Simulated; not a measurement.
Cost and result for the atomization energy of C₃H₄OS (`C#CS(C)=O`) (9 atoms, 8 bonds).

```tsv
atom	x (Å)	y (Å)	z (Å)
C1	1.270	1.691	-0.949
C2	0.914	0.617	-0.539
S3	0.573	-1.007	-0.053
C4	-1.157	-0.695	0.347
O5	1.269	-1.297	1.211
H6	1.578	2.649	-1.297
H7	-1.207	0.046	1.143
H8	-1.677	-0.355	-0.549
H9	-1.563	-1.649	0.686
```

The species carries charge 0 and has multiplicity 1. The structure was optimised at the PBE0-D4/def2-TZVP level. Program: an electronic-structure code. All runs use 2 threads of a server CPU on a shared host. Times are those of one run each, without the atoms' runs, and a repeat can differ threefold. Electronic energies, without spin–orbit coupling; frozen cores. CCSD(T)/CBS adds CCSD(T) − MP2 in def2-TZVPP to the MP2 limit, and its time is that of the two runs behind it. T1 = 0.016. HSE06 is the plane-wave form, built on full-range PBE exchange.

CCSD(T)/CBS is a level of theory with its own doubt, some kJ/mol a heavy atom from the limit and from the frozen cores, so smaller differences don't rank the functionals.

| level | functions | wall time |
| --- | --- | --- |
| BLYP-D4/def2-TZVPP | 222 | 2.8 s |
| PBE-D4/def2-TZVPP (with forces) | 222 | 2.9 s |
| BHLYP-D4/def2-TZVPP | 222 | 2.9 s |
| HSE06-D4/def2-TZVPP | 222 | 3.3 s |
| CAM-B3LYP-D4/def2-TZVPP | 222 | 3.6 s |
| CCSD(T)/def2-SVP | 94 | 4 s |
| r2SCAN-D4/def2-TZVPP (with forces) | 222 | 4.3 s |
| PBE-QIDH/def2-TZVPP | 222 | 6 s |
| B97M-V/def2-TZVPP | 222 | 6.5 s |
| ωB97X-V/def2-TZVPP | 222 | 7 s |
| MP2/def2-QZVPP | 418 | 22 s |
| CCSD(T)/def2-TZVPP | 222 | 82 s |
| CCSD(T)/CBS(def2) | – | 100 s |

Problem. What atomization energy does each give, and how far from CCSD(T)/CBS? (Best estimate.)

Solution. Computed: 
| level | atomization (kcal/mol) | difference from CCSD(T)/CBS | per bond |
| --- | --- | --- | --- |
| BLYP-D4/def2-TZVPP | 844.1 | 7.7 | 1.0 |
| PBE-D4/def2-TZVPP (with forces) | 872.8 | 36.4 | 4.5 |
| BHLYP-D4/def2-TZVPP | 795.4 | -41.0 | -5.1 |
| HSE06-D4/def2-TZVPP | 844.6 | 8.2 | 1.0 |
| CAM-B3LYP-D4/def2-TZVPP | 835.8 | -0.6 | -0.1 |
| CCSD(T)/def2-SVP | 765.1 | -71.3 | -8.9 |
| r2SCAN-D4/def2-TZVPP (with forces) | 843.4 | 7.0 | 0.9 |
| PBE-QIDH/def2-TZVPP | 832.0 | -4.4 | -0.6 |
| B97M-V/def2-TZVPP | 840.3 | 3.9 | 0.5 |
| ωB97X-V/def2-TZVPP | 835.4 | -1.0 | -0.1 |
| MP2/def2-QZVPP | 853.5 | 17.1 | 2.1 |
| CCSD(T)/def2-TZVPP | 808.4 | -28.0 | -3.5 |
| CCSD(T)/CBS(def2) | 836.4 | 0.0 | 0.0 |

From PBE to PBE0 (25 % exact exchange), in def2-TZVPP and without D4, the atomization energy moves by −28.4 kcal/mol: exact exchange takes away binding that semilocal exchange gives to molecules. In def2-TZVPP, CCSD(T) changes the Hartree–Fock value by +246.4 kcal/mol (the triples alone add +20.1 kcal/mol) and MP2 changes it by +274.8 kcal/mol; breaking electron pairs costs correlation energy, which Hartree–Fock lacks. The D4 term adds +7.3 kcal/mol with B3LYP and +3.8 kcal/mol with PBE0; it sums over pairs of atoms, weighted by their polarisabilities, and B3LYP, whose exchange is more repulsive, gets the larger term.

B3LYP here is the variant with VWN-RPA as its local correlation; programs differ in this.
